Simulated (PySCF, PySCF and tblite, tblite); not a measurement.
# C4H9NO: conformers and averaged spectra, part 2 of 3

PySCF and tblite. Atoms count from 0. The steps go on from the part before.

## 7. Shieldings, conformer 4: PBE0/pcSseg-1 in chloroform

Job settings and geometry (Å):

```
{"job": {"xc": "PBE0", "basis": "pcSseg-1", "solvent": "chloroform", "kind": "nmr", "pop": false}, "charge": 0, "multiplicity": 1}
C      0.950970     1.634457     0.060549
C      0.133296     0.736009    -0.858646
C     -0.896927    -0.086084    -0.075432
C     -0.218940    -1.065055     0.867037
N      0.330054    -2.135856     0.242912
O     -0.153025    -0.918992     2.065615
H      0.304659     2.347713     0.566293
H      1.458539     1.043280     0.818564
H      1.696400     2.185638    -0.508219
H      0.803181     0.065247    -1.402601
H     -0.391906     1.349127    -1.594958
H     -1.536782    -0.637887    -0.767199
H     -1.517476     0.582787     0.521374
H      0.269380    -2.266947    -0.750191
H      0.814076    -2.825446     0.792990
```

What it wrote:

```text
coarse grid: 12072 points
cycle   1  E = -287.3071236589  dE =  7.505e-01  |g| = 8.278e-01  |ddm| = 3.251e+00
cycle   2  E = -287.0208011234  dE =  2.863e-01  |g| = 1.483e+00  |ddm| = 1.911e+00
cycle   3  E = -287.4351259051  dE = -4.143e-01  |g| = 1.916e-01  |ddm| = 1.384e+00
cycle   4  E = -287.4426454077  dE = -7.520e-03  |g| = 5.133e-02  |ddm| = 1.576e-01
cycle   5  E = -287.4431519048  dE = -5.065e-04  |g| = 1.354e-02  |ddm| = 3.603e-02
cycle   6  E = -287.4431911730  dE = -3.927e-05  |g| = 3.686e-03  |ddm| = 1.156e-02
cycle   7  E = -287.4431939022  dE = -2.729e-06  |g| = 7.941e-04  |ddm| = 2.837e-03
final grid: 115384 points
cycle   8  E = -287.4870450632  dE = -2.498e-05  |g| = 1.293e-02  |ddm| = 2.355e-02
cycle   9  E = -287.4869828580  dE =  6.221e-05  |g| = 2.234e-02  |ddm| = 2.379e-02
cycle  10  E = -287.4870788104  dE = -9.595e-05  |g| = 2.349e-03  |ddm| = 1.589e-02
cycle  11  E = -287.4870799736  dE = -1.163e-06  |g| = 1.531e-04  |ddm| = 1.756e-03
cycle  12  E = -287.4870799782  dE = -4.667e-09  |g| = 7.340e-05  |ddm| = 1.927e-04
cycle  13  E = -287.4870799794  dE = -1.111e-09  |g| = 2.290e-05  |ddm| = 6.741e-05
cycle  14  E = -287.4870799795  dE = -1.078e-10  |g| = 4.902e-06  |ddm| = 1.785e-05
converged SCF energy = -287.4870799795

GIAO shielding tensors (ppm)
atom      isotropic    diamagn.    paramagn.     s11        s22        s33       span
  0 C      171.927     248.119     -76.192    159.548    169.990    186.243     26.695
  1 C      160.938     247.579     -86.641    152.660    160.679    169.474     16.814
  2 C      144.557     250.811    -106.255    131.116    138.399    164.155     33.039
  3 C        9.416     246.835    -237.419    -73.255      1.914     99.588    172.843
  4 N      149.072     323.903    -174.832     48.869    158.616    239.730    190.861
  5 O      -70.744     402.171    -472.916   -357.028   -165.081    309.876    666.904
  6 H       30.823      30.112       0.711     27.081     28.324     37.063      9.982
  7 H       30.582      31.008      -0.426     25.968     30.627     35.153      9.185
  8 H       30.551      28.897       1.654     25.870     27.781     38.001     12.132
  9 H       30.117      32.129      -2.012     25.868     29.263     35.220      9.352
 10 H       29.907      30.605      -0.698     25.095     28.363     36.263     11.168
 11 H       29.108      31.379      -2.271     25.773     27.904     33.647      7.874
 12 H       29.971      31.714      -1.744     26.935     28.647     34.330      7.394
 13 H       26.294      32.785      -6.491     21.644     25.722     31.518      9.874
 14 H       26.789      30.199      -3.410     22.102     23.264     35.001     12.899
```

Wall time 12 s (1 thread of Arm Neoverse V2, shared host); peak memory 0.86 GiB.

In short: HOMO -7.33 eV, LUMO 0.78 eV; dipole 4.70 D.

## 8. Couplings, conformer 1: B3LYP/6-31G*+pcJ-1

Job settings and geometry (Å):

```
{"job": {"xc": "B3LYP", "basis": {"default": "6-31G*", "H": "pcJ-1"}, "nuclei": ["H", "F", "P", "Si", "B"], "kind": "j"}, "charge": 0, "multiplicity": 1}
C      1.590248     0.551258     0.900696
C      1.110443    -0.745000     0.259969
C     -0.415731    -0.814397     0.213431
C     -0.980513     0.182227    -0.785799
N     -2.165098     0.731132    -0.418748
O     -0.445991     0.463855    -1.833124
H      1.218419     0.639252     1.920338
H      2.676658     0.582604     0.928177
H      1.237398     1.404917     0.327039
H      1.495183    -1.598809     0.821631
H      1.487692    -0.804589    -0.761853
H     -0.835842    -0.636010     1.204856
H     -0.727023    -1.808770    -0.117848
H     -2.633331     0.488513     0.435052
H     -2.616926     1.371806    -1.050123
```

What it wrote:

```text
coarse grid: 12072 points
cycle   1  E = -287.7216771521  dE =  7.648e-01  |g| = 9.189e-01  |ddm| = 3.224e+00
cycle   2  E = -287.0187383488  dE =  7.029e-01  |g| = 2.023e+00  |ddm| = 3.169e+00
cycle   3  E = -287.8833996201  dE = -8.647e-01  |g| = 2.988e-01  |ddm| = 2.607e+00
cycle   4  E = -287.9021259052  dE = -1.873e-02  |g| = 1.029e-01  |ddm| = 3.208e-01
cycle   5  E = -287.9043019812  dE = -2.176e-03  |g| = 2.086e-02  |ddm| = 7.567e-02
cycle   6  E = -287.9043906644  dE = -8.868e-05  |g| = 7.754e-03  |ddm| = 2.192e-02
cycle   7  E = -287.9044046752  dE = -1.401e-05  |g| = 1.402e-03  |ddm| = 7.690e-03
cycle   8  E = -287.9044050846  dE = -4.094e-07  |g| = 4.211e-04  |ddm| = 1.908e-03
final grid: 115384 points
cycle   9  E = -287.8547613481  dE = -3.572e-05  |g| = 7.322e-03  |ddm| = 2.421e-02
cycle  10  E = -287.8547491066  dE =  1.224e-05  |g| = 1.050e-02  |ddm| = 1.364e-02
cycle  11  E = -287.8547732980  dE = -2.419e-05  |g| = 2.434e-03  |ddm| = 9.163e-03
cycle  12  E = -287.8547744815  dE = -1.183e-06  |g| = 1.846e-04  |ddm| = 2.248e-03
cycle  13  E = -287.8547744874  dE = -5.900e-09  |g| = 8.534e-05  |ddm| = 2.287e-04
cycle  14  E = -287.8547744890  dE = -1.641e-09  |g| = 2.235e-05  |ddm| = 8.898e-05
cycle  15  E = -287.8547744891  dE = -1.104e-10  |g| = 6.080e-06  |ddm| = 2.421e-05
converged SCF energy = -287.8547744891

Indirect spin-spin couplings (Hz)
  i      j    bonds     total        FC       PSO       DSO        SD
  6 H    7 H    2    -13.739   -13.227     2.169    -2.682         -
  6 H    8 H    2    -12.841   -12.381     2.023    -2.483         -
  6 H    9 H    3      3.734     3.882     0.410    -0.559         -
  6 H   10 H    3     14.009    14.914     1.895    -2.799         -
  6 H   11 H    4      0.195    -0.288    -1.067     1.549         -
  6 H   12 H    4     -0.635    -0.216     0.994    -1.413         -
  6 H   14 H    6     -0.285     0.006     0.632    -0.922         -
  7 H    8 H    2    -14.318   -13.830     2.089    -2.577         -
  7 H    9 H    3      3.766     3.907     0.371    -0.512         -
  7 H   10 H    3      3.429     3.535     0.322    -0.428         -
  7 H   11 H    4     -0.505    -0.053     1.029    -1.482         -
  7 H   12 H    4      1.520     1.987     1.238    -1.704         -
  7 H   13 H    6     -0.313     0.000     0.736    -1.049         -
  7 H   14 H    6     -0.322     0.030     0.795    -1.147         -
  8 H    9 H    3     14.683    15.600     1.902    -2.819         -
  8 H   10 H    3      4.245     4.284     0.185    -0.224         -
  8 H   11 H    4     -0.305    -0.222     0.178    -0.261         -
  8 H   12 H    4     -0.890    -0.369     1.181    -1.701         -
  9 H   10 H    2    -13.497   -13.144     1.854    -2.207         -
  9 H   11 H    3      1.969     2.095     0.407    -0.532         -
  9 H   12 H    3      5.783     5.739     0.069    -0.025         -
  9 H   13 H    5     -0.189     0.073     0.693    -0.955         -
  9 H   14 H    5      0.236     0.720     1.124    -1.608         -
 10 H   11 H    3     12.565    13.421     1.839    -2.695         -
 10 H   12 H    3      2.477     2.522     0.330    -0.375         -
 10 H   13 H    5     -0.494    -0.049     0.986    -1.430         -
 10 H   14 H    5     -0.541    -0.086     0.934    -1.390         -
 11 H   12 H    2    -14.859   -14.648     1.790    -2.002         -
 11 H   13 H    4      0.613    -0.087    -1.598     2.297         -
 11 H   14 H    4      0.476     1.162     1.480    -2.166         -
 12 H   13 H    4     -0.544    -0.449     0.298    -0.394         -
 12 H   14 H    4     -1.372    -0.720     1.368    -2.019         -
 13 H   14 H    2      5.811     6.546     5.126    -5.861         -
```

Wall time 16 s (1 thread of Arm Neoverse V2, shared host); peak memory 0.79 GiB.

In short: HOMO -6.72 eV, LUMO 0.87 eV; dipole 3.45 D.

## 9. Couplings, conformer 2: B3LYP/6-31G*+pcJ-1

Job settings and geometry (Å):

```
{"job": {"xc": "B3LYP", "basis": {"default": "6-31G*", "H": "pcJ-1"}, "nuclei": ["H", "F", "P", "Si", "B"], "kind": "j"}, "charge": 0, "multiplicity": 1}
C     -2.134085     0.005353     0.355424
C     -0.712890    -0.513091     0.174787
C      0.171882     0.514825    -0.538283
C      1.573587    -0.036335    -0.719657
N      2.347009     0.050340     0.390171
O      1.976464    -0.532946    -1.745796
H     -2.747464    -0.735397     0.862826
H     -2.137351     0.918185     0.947829
H     -2.585156     0.222253    -0.609864
H     -0.729946    -1.432070    -0.413913
H     -0.285267    -0.751974     1.151753
H      0.205811     1.441733     0.037548
H     -0.241864     0.726419    -1.524494
H      3.280337    -0.324690     0.363744
H      2.014518     0.455385     1.246012
```

What it wrote:

```text
coarse grid: 12072 points
cycle   1  E = -287.7201006610  dE =  7.616e-01  |g| = 9.192e-01  |ddm| = 3.212e+00
cycle   2  E = -287.0281735866  dE =  6.919e-01  |g| = 2.013e+00  |ddm| = 3.133e+00
cycle   3  E = -287.8812602845  dE = -8.531e-01  |g| = 2.983e-01  |ddm| = 2.572e+00
cycle   4  E = -287.9000215061  dE = -1.876e-02  |g| = 1.042e-01  |ddm| = 3.249e-01
cycle   5  E = -287.9022507448  dE = -2.229e-03  |g| = 2.245e-02  |ddm| = 7.748e-02
cycle   6  E = -287.9023566901  dE = -1.059e-04  |g| = 7.185e-03  |ddm| = 2.188e-02
cycle   7  E = -287.9023685275  dE = -1.184e-05  |g| = 1.585e-03  |ddm| = 7.334e-03
cycle   8  E = -287.9023690682  dE = -5.408e-07  |g| = 5.072e-04  |ddm| = 2.033e-03
final grid: 115384 points
cycle   9  E = -287.8531195455  dE = -3.583e-05  |g| = 7.883e-03  |ddm| = 2.377e-02
cycle  10  E = -287.8531008729  dE =  1.867e-05  |g| = 1.225e-02  |ddm| = 1.521e-02
cycle  11  E = -287.8531329288  dE = -3.206e-05  |g| = 2.738e-03  |ddm| = 1.086e-02
cycle  12  E = -287.8531344374  dE = -1.509e-06  |g| = 2.031e-04  |ddm| = 2.473e-03
cycle  13  E = -287.8531344439  dE = -6.584e-09  |g| = 1.141e-04  |ddm| = 2.720e-04
cycle  14  E = -287.8531344470  dE = -3.010e-09  |g| = 1.989e-05  |ddm| = 1.058e-04
cycle  15  E = -287.8531344470  dE = -7.913e-11  |g| = 8.000e-06  |ddm| = 2.342e-05
converged SCF energy = -287.8531344470

Indirect spin-spin couplings (Hz)
  i      j    bonds     total        FC       PSO       DSO        SD
  6 H    7 H    2    -13.843   -13.296     2.215    -2.762         -
  6 H    8 H    2    -14.046   -13.490     2.217    -2.773         -
  6 H    9 H    3      3.503     3.637     0.359    -0.492         -
  6 H   10 H    3      3.648     3.761     0.324    -0.437         -
  6 H   11 H    4     -0.565    -0.119     1.032    -1.477         -
  6 H   12 H    4     -0.639    -0.191     1.030    -1.478         -
  6 H   13 H    6     -0.222     0.080     0.723    -1.025         -
  7 H    8 H    2    -13.351   -12.828     2.151    -2.674         -
  7 H    9 H    3     14.456    15.390     1.922    -2.855         -
  7 H   10 H    3      3.953     4.070     0.368    -0.486         -
  7 H   12 H    4     -0.397    -0.253     0.354    -0.498         -
  7 H   13 H    6     -0.313    -0.001     0.729    -1.041         -
  8 H    9 H    3      4.146     4.261     0.360    -0.475         -
  8 H   10 H    3     14.439    15.366     1.912    -2.839         -
  8 H   11 H    4     -0.365    -0.235     0.337    -0.466         -
  8 H   12 H    4      0.152    -0.276    -0.951     1.380         -
  8 H   13 H    6     -0.264     0.091     0.839    -1.195         -
  8 H   14 H    6     -0.185     0.021     0.555    -0.761         -
  9 H   10 H    2    -13.350   -13.057     1.724    -2.017         -
  9 H   11 H    3     13.942    14.807     1.856    -2.721         -
  9 H   12 H    3      4.431     4.400     0.207    -0.176         -
  9 H   13 H    5     -0.284     0.082     0.786    -1.152         -
  9 H   14 H    5     -0.247     0.024     0.608    -0.880         -
 10 H   11 H    3      4.145     4.142     0.272    -0.269         -
 10 H   12 H    3     13.698    14.557     1.854    -2.714         -
 10 H   13 H    5     -0.379    -0.076     0.646    -0.949         -
 10 H   14 H    5      0.523    -0.092    -1.375     1.990         -
 11 H   12 H    2    -11.745   -11.482     1.747    -2.010         -
 11 H   13 H    4     -0.202     0.469     1.461    -2.132         -
 11 H   14 H    4      0.472    -0.079    -1.232     1.783         -
 12 H   13 H    4      2.379     3.123     1.542    -2.286         -
 13 H   14 H    2      5.855     6.575     5.116    -5.835         -
```

Run time: 15 s. Hardware: 1 thread of Arm Neoverse V2, shared host; peak memory 0.79 GiB.

Key values: HOMO -6.57 eV, LUMO 0.75 eV; dipole 3.65 D.

## 10. Couplings, conformer 3: B3LYP/6-31G*+pcJ-1

Job settings and geometry (Å):

```
{"job": {"xc": "B3LYP", "basis": {"default": "6-31G*", "H": "pcJ-1"}, "nuclei": ["H", "F", "P", "Si", "B"], "kind": "j"}, "charge": 0, "multiplicity": 1}
C     -2.209099    -0.117194     0.495423
C     -1.022254    -0.127891    -0.458139
C      0.298006     0.053360     0.284641
C      1.485309     0.044131    -0.663376
N      2.678635     0.204454    -0.036457
O      1.405315    -0.091684    -1.861218
H     -2.124499    -0.922239     1.222827
H     -2.260128     0.826742     1.034618
H     -3.138477    -0.248049    -0.052800
H     -1.126372     0.671598    -1.192983
H     -0.992221    -1.070453    -1.006527
H      0.431999    -0.749922     1.014025
H      0.296387     1.002054     0.827946
H      3.520493     0.211440    -0.587475
H      2.752494     0.321642     0.957582
```

What it wrote:

```text
coarse grid: 12072 points
cycle   1  E = -287.7209203834  dE =  7.649e-01  |g| = 9.193e-01  |ddm| = 3.227e+00
cycle   2  E = -287.0223623396  dE =  6.986e-01  |g| = 2.019e+00  |ddm| = 3.157e+00
cycle   3  E = -287.8831881613  dE = -8.608e-01  |g| = 2.972e-01  |ddm| = 2.583e+00
cycle   4  E = -287.9017353529  dE = -1.855e-02  |g| = 1.016e-01  |ddm| = 3.176e-01
cycle   5  E = -287.9038313018  dE = -2.096e-03  |g| = 2.237e-02  |ddm| = 7.325e-02
cycle   6  E = -287.9039369014  dE = -1.056e-04  |g| = 7.160e-03  |ddm| = 2.224e-02
cycle   7  E = -287.9039488189  dE = -1.192e-05  |g| = 1.468e-03  |ddm| = 7.408e-03
cycle   8  E = -287.9039492716  dE = -4.527e-07  |g| = 4.830e-04  |ddm| = 2.015e-03
final grid: 115384 points
cycle   9  E = -287.8547681494  dE = -3.361e-05  |g| = 7.532e-03  |ddm| = 2.411e-02
cycle  10  E = -287.8547529778  dE =  1.517e-05  |g| = 1.133e-02  |ddm| = 1.425e-02
cycle  11  E = -287.8547804351  dE = -2.746e-05  |g| = 2.589e-03  |ddm| = 9.986e-03
cycle  12  E = -287.8547817893  dE = -1.354e-06  |g| = 1.716e-04  |ddm| = 2.390e-03
cycle  13  E = -287.8547817931  dE = -3.820e-09  |g| = 1.142e-04  |ddm| = 2.335e-04
cycle  14  E = -287.8547817961  dE = -3.015e-09  |g| = 1.726e-05  |ddm| = 1.027e-04
cycle  15  E = -287.8547817962  dE = -5.741e-11  |g| = 7.828e-06  |ddm| = 2.251e-05
converged SCF energy = -287.8547817962

Indirect spin-spin couplings (Hz)
  i      j    bonds     total        FC       PSO       DSO        SD
  6 H    7 H    2    -13.135   -12.626     2.157    -2.665         -
  6 H    8 H    2    -13.887   -13.343     2.214    -2.758         -
  6 H    9 H    3     15.021    15.945     1.925    -2.849         -
  6 H   10 H    3      3.959     4.082     0.377    -0.501         -
  6 H   11 H    4      0.185    -0.236    -0.948     1.368         -
  6 H   12 H    4     -0.325    -0.188     0.339    -0.476         -
  6 H   13 H    6     -0.289     0.008     0.700    -0.997         -
  7 H    8 H    2    -13.902   -13.359     2.213    -2.756         -
  7 H    9 H    3      3.975     4.098     0.375    -0.499         -
  7 H   10 H    3     15.019    15.943     1.925    -2.849         -
  7 H   11 H    4     -0.327    -0.189     0.343    -0.481         -
  7 H   12 H    4      0.186    -0.235    -0.948     1.368         -
  7 H   13 H    6     -0.289     0.008     0.699    -0.996         -
  8 H    9 H    3      3.743     3.868     0.356    -0.481         -
  8 H   10 H    3      3.760     3.884     0.355    -0.479         -
  8 H   11 H    4     -0.623    -0.173     1.029    -1.479         -
  8 H   12 H    4     -0.621    -0.171     1.029    -1.479         -
  8 H   14 H    6     -0.252    -0.007     0.631    -0.875         -
  9 H   10 H    2    -14.372   -14.132     1.703    -1.944         -
  9 H   11 H    3     13.022    13.891     1.854    -2.723         -
  9 H   12 H    3      4.246     4.254     0.223    -0.232         -
  9 H   13 H    5     -0.547    -0.131     0.868    -1.284         -
  9 H   14 H    5     -0.380    -0.025     0.814    -1.168         -
 10 H   11 H    3      4.268     4.275     0.221    -0.228         -
 10 H   12 H    3     13.022    13.892     1.854    -2.723         -
 10 H   13 H    5     -0.547    -0.131     0.869    -1.285         -
 10 H   14 H    5     -0.382    -0.026     0.817    -1.173         -
 11 H   12 H    2    -16.644   -16.505     1.753    -1.893         -
 11 H   13 H    4     -1.081    -0.420     1.392    -2.054         -
 12 H   13 H    4     -1.077    -0.415     1.392    -2.054         -
 13 H   14 H    2      5.805     6.537     5.172    -5.903         -
```

Wall time 16 s (1 thread of Arm Neoverse V2, shared host); peak memory 0.79 GiB.

In short: HOMO -6.71 eV, LUMO 0.96 eV; dipole 3.47 D.

## 11. Couplings, conformer 4: B3LYP/6-31G*+pcJ-1

Job settings and geometry (Å):

```
{"job": {"xc": "B3LYP", "basis": {"default": "6-31G*", "H": "pcJ-1"}, "nuclei": ["H", "F", "P", "Si", "B"], "kind": "j"}, "charge": 0, "multiplicity": 1}
C      0.950970     1.634457     0.060549
C      0.133296     0.736009    -0.858646
C     -0.896927    -0.086084    -0.075432
C     -0.218940    -1.065055     0.867037
N      0.330054    -2.135856     0.242912
O     -0.153025    -0.918992     2.065615
H      0.304659     2.347713     0.566293
H      1.458539     1.043280     0.818564
H      1.696400     2.185638    -0.508219
H      0.803181     0.065247    -1.402601
H     -0.391906     1.349127    -1.594958
H     -1.536782    -0.637887    -0.767199
H     -1.517476     0.582787     0.521374
H      0.269380    -2.266947    -0.750191
H      0.814076    -2.825446     0.792990
```

What it wrote:

```text
coarse grid: 12072 points
cycle   1  E = -287.7203968337  dE =  7.626e-01  |g| = 9.176e-01  |ddm| = 3.213e+00
cycle   2  E = -287.0225097568  dE =  6.979e-01  |g| = 2.016e+00  |ddm| = 3.183e+00
cycle   3  E = -287.8808832075  dE = -8.584e-01  |g| = 2.996e-01  |ddm| = 2.627e+00
cycle   4  E = -287.8997146090  dE = -1.883e-02  |g| = 1.067e-01  |ddm| = 3.285e-01
cycle   5  E = -287.9020741365  dE = -2.360e-03  |g| = 2.059e-02  |ddm| = 7.864e-02
cycle   6  E = -287.9021600509  dE = -8.591e-05  |g| = 7.712e-03  |ddm| = 2.095e-02
cycle   7  E = -287.9021737578  dE = -1.371e-05  |g| = 1.556e-03  |ddm| = 7.865e-03
cycle   8  E = -287.9021742675  dE = -5.098e-07  |g| = 4.298e-04  |ddm| = 1.941e-03
final grid: 115384 points
cycle   9  E = -287.8527021156  dE = -3.514e-05  |g| = 7.655e-03  |ddm| = 2.055e-02
cycle  10  E = -287.8526856498  dE =  1.647e-05  |g| = 1.162e-02  |ddm| = 1.468e-02
cycle  11  E = -287.8527149685  dE = -2.932e-05  |g| = 2.645e-03  |ddm| = 1.031e-02
cycle  12  E = -287.8527163584  dE = -1.390e-06  |g| = 2.020e-04  |ddm| = 2.390e-03
cycle  13  E = -287.8527163660  dE = -7.586e-09  |g| = 8.384e-05  |ddm| = 2.523e-04
cycle  14  E = -287.8527163675  dE = -1.559e-09  |g| = 2.452e-05  |ddm| = 8.971e-05
cycle  15  E = -287.8527163677  dE = -1.360e-10  |g| = 6.098e-06  |ddm| = 2.498e-05
converged SCF energy = -287.8527163677

Indirect spin-spin couplings (Hz)
  i      j    bonds     total        FC       PSO       DSO        SD
  6 H    7 H    2    -14.155   -13.717     1.965    -2.403         -
  6 H    8 H    2    -13.801   -13.270     2.169    -2.700         -
  6 H    9 H    3     13.996    14.909     1.884    -2.798         -
  6 H   10 H    3      4.501     4.615     0.339    -0.452         -
  6 H   11 H    4     -0.768    -0.342     1.000    -1.426         -
  6 H   12 H    4      0.185    -0.297    -1.030     1.512         -
  6 H   13 H    6     -0.356    -0.014     0.816    -1.158         -
  6 H   14 H    6     -0.356     0.032     0.863    -1.251         -
  7 H    8 H    2    -13.821   -13.327     2.099    -2.594         -
  7 H    9 H    3      3.637     3.735     0.283    -0.380         -
  7 H   10 H    3     15.226    16.140     1.894    -2.808         -
  7 H   11 H    4     -0.921    -0.401     1.160    -1.680         -
  7 H   12 H    4     -0.309    -0.239     0.194    -0.264         -
  7 H   13 H    6     -0.154     0.008     0.297    -0.460         -
  8 H    9 H    3      3.813     3.897     0.259    -0.343         -
  8 H   10 H    3      3.320     3.485     0.416    -0.581         -
  8 H   11 H    4      1.213     1.679     1.235    -1.701         -
  8 H   12 H    4     -0.515    -0.067     1.059    -1.507         -
  8 H   13 H    6     -0.203    -0.008     0.474    -0.669         -
  8 H   14 H    6     -0.337    -0.028     0.697    -1.006         -
  9 H   10 H    2    -13.408   -13.096     1.817    -2.129         -
  9 H   11 H    3      2.840     2.876     0.324    -0.361         -
  9 H   12 H    3     13.850    14.705     1.851    -2.705         -
  9 H   13 H    5      0.558    -0.157    -1.607     2.323         -
  9 H   14 H    5     -0.409    -0.090     0.680    -0.999         -
 10 H   11 H    3      5.605     5.574     0.111    -0.079         -
 10 H   12 H    3      3.122     3.205     0.346    -0.429         -
 10 H   13 H    5     -0.271    -0.147     0.353    -0.476         -
 10 H   14 H    5     -0.600    -0.076     1.200    -1.724         -
 11 H   12 H    2    -12.607   -12.320     1.784    -2.070         -
 11 H   13 H    4      0.404    -0.082    -1.087     1.572         -
 11 H   14 H    4     -0.449     0.217     1.457    -2.123         -
 12 H   14 H    4      2.516     3.264     1.547    -2.295         -
 13 H   14 H    2      5.836     6.554     5.095    -5.812         -
```

It took 16 s on 1 thread of Arm Neoverse V2, shared host; peak memory 0.79 GiB.

This run: HOMO -6.58 eV, LUMO 0.66 eV; dipole 3.63 D.

(Continued in part 3 of 3.)
